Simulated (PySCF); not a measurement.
**Unknown compound**

The spectra below were simulated for a compound C₄H₅F.

1H NMR (400 MHz, computed): δ 5.41 (dqd, J = 55.0, 7.1, 3.1 Hz, 1H), 2.14 (dd, J = 5.9, 3.1 Hz, 1H), 1.60 (dd, J = 20.2, 7.1 Hz, 3H).

13C{1H} NMR (computed): δ 86.8 (C, d, J = 21.7 Hz), 83.9 (CH, d, J = 8.3 Hz), 81.5 (CH, d, J = 224.2 Hz), 25.7 (CH3, d, J = 23.6 Hz).

Rapidly exchanging positions averaged, no solvent, non-relativistic, one conformer. Couplings computed with B3LYP/pcJ-1 (spin–dipole term only in couplings to heteroatoms); structure optimised with GFN2-xTB; NMR shieldings at PBE0/pcSseg-1/GIAO; PySCF 2.14.

Scale: 1H (σ = 31.72 ppm), 13C (σ = 186.93 ppm) against TMS (reference shieldings calculated alike).

Task: Which of these isomers gave the spectra?
A. C=C1C[C@@H]1F
B. FCC1=CC1
C. FC=C1CC1
D. C#C[C@H](C)F
E. C[C@@H]1C=C1F
F. C#CCCF

Result: D. 

1. Rings plus π bonds: 2 (no ring in the answer).
2. 4 carbon signals for 4 carbons: no two carbons are equivalent.
3. Carbon types of the structure: 1 × C, 2 × CH, 1 × CH3, which accounts for all hydrogens.
4. δC 86.8: alkyne carbon; sp carbons lie upfield of alkene carbons because the cylindrical π system leaves one tensor component strongly shielded.
5. δC 83.9: terminal alkyne carbon; sp carbons lie upfield of alkene carbons because the cylindrical π system leaves one tensor component strongly shielded.
6. δC 81.5: propargylic sp3 CH bonded to F; the inductive effect lowers its shielding.
7. δH 5.41: hydrogen on a propargylic sp3 CH bonded to F; its carbon carries F, which withdraws density.
8. δH 2.14: hydrogen on a terminal alkyne carbon; it lies on the axis of the triple bond, in its shielding cone.
9. The protons at 5.41 and 1.60 share a coupling of 7.1 Hz (vicinal).

The others: C#CCCF has carbons computed at 85.1, 82.5, 77.4, 23.1, with a different DEPT pattern; C=C1C[C@@H]1F would give 5 signals for carbon-bound and other non-exchanging H, not 3; FCC1=CC1 has carbons computed at 125.3, 109.8, 85.9, 9.5, with a different DEPT pattern; FC=C1CC1 has carbons computed at 151.1, 105.3, 6.1, 5.1, with a different DEPT pattern; C[C@@H]1C=C1F has carbons computed at 167.5, 83.5, 32.2, 25.6.

Common functionals overestimate the size of one-bond C–F couplings by tens of Hz; these are unscaled. Multiplet labels drop couplings under 1 Hz and merge nearly equal ones. Unscaled 3J(H,H) at this level run about 10 % above measured values. Shifts are as computed. Against solution values, carbons near 30 ppm lie about +3 ppm off and those near 130 ppm about +5 ppm. Of 1211 compounds with measured shifts, 218 miss one by over three times the rms of a fit or turn the order of signals round; such compounds aren't used in these exercises.

Wall times with 10 atoms in the input: PBE0/pcSseg-1 NMR shielding (6 runs), 7.2 to 16 s each; B3LYP/pcJ-1 indirect spin-spin coupling, 26 s. They ran on one thread of Arm Neoverse N1 (where recorded). This isn't a like-for-like benchmark. Some hosts were shared with other jobs, which can slow a run.
